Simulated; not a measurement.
A reaction path, image by image

CH$_{4}$N$_{2}$S, closed shell, from CH₄N₂S ([NH][C]([NH2])[SH]) to CH₄N₂S ([NH][C]([NH2])[SH]); BHLYP-D4/STO-3G. Settings:

```yaml
hamiltonian: {xc: {name: BHLYP}, dispersion: d4}
neb:
  images: 4
  climbing: true
  max_iterations: 40
  initial_path: linear
```

First end:

```
8
angstrom
H -0.2167 -1.8711 0.0283
N -0.0668 -1.0135 -0.4829
C -0.0015 0.0882 0.3303
S 0.0299 1.6531 -0.5307
N 0.0364 -0.0148 1.5906
H -0.6096 -0.9242 -1.3253
H 0.6165 1.2073 -1.6539
H 0.2118 0.8750 2.0437
```

Second end:

H1  (-0.047, -1.338, 1.527)
N2  (-0.147, -1.031, -0.902)
C3  (-0.097, -0.101, -0.046)
S4  (-0.101, 1.668, -0.339)
N5  (-0.112, -0.359, 1.297)
H6  (-0.264, -0.691, -1.848)
H7  (0.375, 1.582, -1.589)
H8  (0.393, 0.269, 1.899)
(Å)

The ends were relaxed with PBE0-D4 in triple zeta, so they are not quite minima here (largest force components 2.91 and 3.21 eV/Å).

Energies along the converged band: It took 12 iterations. Path lengths are measured after rigid turns and shifts between images are taken out.
| image | path length (Å) | energy (eV) |
| --- | --- | --- |
| 0 | 0.00 | 0.000 |
| 1 | 0.53 | -0.242 |
| 2 | 1.06 | 0.505 |
| 3 (climbing) | 1.58 | 1.814 |
| 4 | 2.23 | 0.230 |
| 5 | 2.87 | -0.028 |
The barrier is narrow on this path: one image carries it, so the band shows its height but not its shape.
Energies count from the first end.

The images between the ends:
Image 1:
```json
{"atom": "H1", "x (Å)": "-0.1967", "y (Å)": "-1.7936", "z (Å)": "0.0928"}
{"atom": "N2", "x (Å)": "0.0847", "y (Å)": "-1.0254", "z (Å)": "-0.5521"}
{"atom": "C3", "x (Å)": "0.0587", "y (Å)": "0.1475", "z (Å)": "0.2991"}
{"atom": "S4", "x (Å)": "0.3079", "y (Å)": "1.7371", "z (Å)": "-0.4721"}
{"atom": "N5", "x (Å)": "-0.0473", "y (Å)": "-0.1189", "z (Å)": "1.5671"}
{"atom": "H6", "x (Å)": "-0.6128", "y (Å)": "-0.9810", "z (Å)": "-1.3256"}
{"atom": "H7", "x (Å)": "0.3124", "y (Å)": "1.2716", "z (Å)": "-1.7363"}
{"atom": "H8", "x (Å)": "0.0932", "y (Å)": "0.7626", "z (Å)": "2.1271"}
```

Image 2:
```json
{"atom": "H1", "x (Å)": "-0.1946", "y (Å)": "-1.5802", "z (Å)": "0.3308"}
{"atom": "N2", "x (Å)": "0.0551", "y (Å)": "-1.0197", "z (Å)": "-0.5389"}
{"atom": "C3", "x (Å)": "0.0156", "y (Å)": "0.1886", "z (Å)": "0.2171"}
{"atom": "S4", "x (Å)": "0.2054", "y (Å)": "1.8104", "z (Å)": "-0.4736"}
{"atom": "N5", "x (Å)": "-0.1086", "y (Å)": "-0.2077", "z (Å)": "1.4599"}
{"atom": "H6", "x (Å)": "-0.5128", "y (Å)": "-1.0892", "z (Å)": "-1.4120"}
{"atom": "H7", "x (Å)": "0.3365", "y (Å)": "1.4126", "z (Å)": "-1.7551"}
{"atom": "H8", "x (Å)": "0.2035", "y (Å)": "0.4853", "z (Å)": "2.1719"}
```

Image 3:
```json
{"atom": "H1", "x (Å)": "-0.1438", "y (Å)": "-1.3806", "z (Å)": "0.6639"}
{"atom": "N2", "x (Å)": "0.0152", "y (Å)": "-1.0172", "z (Å)": "-0.5766"}
{"atom": "C3", "x (Å)": "-0.0060", "y (Å)": "0.1690", "z (Å)": "0.1026"}
{"atom": "S4", "x (Å)": "0.1445", "y (Å)": "1.8282", "z (Å)": "-0.4437"}
{"atom": "N5", "x (Å)": "-0.1684", "y (Å)": "-0.2973", "z (Å)": "1.3714"}
{"atom": "H6", "x (Å)": "-0.4244", "y (Å)": "-1.0344", "z (Å)": "-1.5289"}
{"atom": "H7", "x (Å)": "0.3004", "y (Å)": "1.4952", "z (Å)": "-1.7401"}
{"atom": "H8", "x (Å)": "0.2827", "y (Å)": "0.2372", "z (Å)": "2.1515"}
```

Image 4:
```json
{"atom": "H1", "x (Å)": "-0.1020", "y (Å)": "-1.3463", "z (Å)": "1.1446"}
{"atom": "N2", "x (Å)": "-0.0686", "y (Å)": "-1.0185", "z (Å)": "-0.7217"}
{"atom": "C3", "x (Å)": "-0.0438", "y (Å)": "0.0749", "z (Å)": "-0.0052"}
{"atom": "S4", "x (Å)": "0.0700", "y (Å)": "1.7985", "z (Å)": "-0.4055"}
{"atom": "N5", "x (Å)": "-0.2171", "y (Å)": "-0.3226", "z (Å)": "1.3511"}
{"atom": "H6", "x (Å)": "-0.2807", "y (Å)": "-0.8506", "z (Å)": "-1.7296"}
{"atom": "H7", "x (Å)": "0.2581", "y (Å)": "1.5556", "z (Å)": "-1.7167"}
{"atom": "H8", "x (Å)": "0.3842", "y (Å)": "0.1091", "z (Å)": "2.0831"}
```

The band counts as converged below 0.05 eV/Å. The run took about 47 s on 2 CPU threads of an Arm Neoverse V2 (shared host).
